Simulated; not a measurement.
Input file:

```yaml
crystal:
  periodic: [false, false, false]
  atoms:
    - {symbol: Ge, position_ang: [0.000000, 0.000000, 0.000000]}
    - {symbol: H, position_ang: [0.000000, 0.000000, 1.633171]}
basis:
  gaussian: {orbitals: x2c-TZVPPall}
magnetization: {spin_polarized: false, initial_magnetization: 1}
correlation: {method: mp2, electrons: valence}
```

```sh
$ dft run in.yaml --threads 1 --pin off --events-out ev --progress --plain --max-ram 2176MiB
```

Output:

```
395 factors; integrals over basis functions are off by at most 8.4e-4 eV
mean field evaluation 1: about -57079.0541 eV, gradient 6.3e0 eV
mean field evaluation 2: about -57079.0538 eV, gradient 6.3e0 eV
mean field evaluation 4: about -57079.3352 eV, gradient 1.4e0 eV
mean field evaluation 8: about -57079.3390 eV, gradient 7.0e-4 eV
mean field evaluation 16: about -57079.3390 eV, gradient 1.3e-6 eV
mean field -57079.33897795 eV, -2097.6270176739 hartree, gradient 3.9e-6 eV, S^2 0.750000; 2 other end points of the search recorded, 0 dependent functions left out
mean field evaluation 32: about -57079.4438 eV, gradient 1.9e-4 eV
9 core orbitals not correlated: weight in the atoms' cores, before any rotation towards them, 1.000 or more for the frozen orbitals, at most 0.000 for the correlated occupied ones
reference -57079.33897795 eV, -2097.6270176739 hartree; 8, 7 occupied and 45, 46 virtual orbitals, 395 factors
second order -5.87882525 eV of doubles, -0.06147449 eV of singles
Total energy: -57085.27927768 eV, -2097.8453196629 hartree
Relativity: scalar
```

Ran on 1 thread of Intel Xeon 6975P-C, shared host: 0.66 s wall, 0.1 GiB peak host memory.
